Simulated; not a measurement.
# C2HF2 (SMILES [CH]=C(F)F): the energy, rung by rung

C2HF2 has 5 atoms, charge 0, and is taken as a doublet. As SMILES, `[CH]=C(F)F`. Geometry: optimised at r2SCAN/def2-SVP.

```xyz
5

C    -0.0257    0.9218   -0.0123
C     0.1667   -0.3714    0.1274
F     1.0489   -0.9206    0.9370
F    -0.4948   -1.3169   -0.5225
H    -0.6451    1.6133   -0.5711
```

Quantity: the dissociation energy of the H5–C1 bond into doublet H and singlet C2F2 (shapes relaxed at r2SCAN/def2-SVP, no zero-point term), in eV. The values are calculated.

| level | kind | program | value (eV) | CPU time (all runs) |
| --- | --- | --- | --- | --- |
| UHF/def2-TZVPP | Hartree–Fock | unnamed code | 4.33 | 3 s |
| USVWN5/def2-TZVPP | LDA | unnamed code | 5.25 | 5.7 s |
| UPBE/def2-TZVPP | GGA | unnamed code | 4.81 | 7.3 s |
| U-r2SCAN/def2-TZVPP | meta-GGA | unnamed code | 5.02 | 12 s |
| UPBE0-D4/def2-TZVPP | global hybrid | unnamed code | 4.88 | 6.3 s |
| U-wB97M-V/def2-TZVPP | range-separated hybrid | unnamed code | 4.60 | 19 s |
| UB2PLYP/def2-TZVPP | double hybrid | unnamed code | 4.71 | 10 s |

The values span 4.33 to 5.25 eV. Spin contamination of the reference (⟨S²⟩ at least 0.1 too high) touches UHF/def2-TZVPP (up to 0.18 too high). Hartree–Fock misses the correlation of the electron pair that is broken and comes out low. A fragment with an even electron count was run as a singlet and may have a lower triplet. Measured bond enthalpies also hold zero-point and thermal terms, a few tenths of an eV less. CPU times are rough (shared hosts, several kinds of processor and program).

Hardware for the timed runs behind this: one thread of Arm Neoverse V1. The machines were shared with other jobs. The program was a development build.
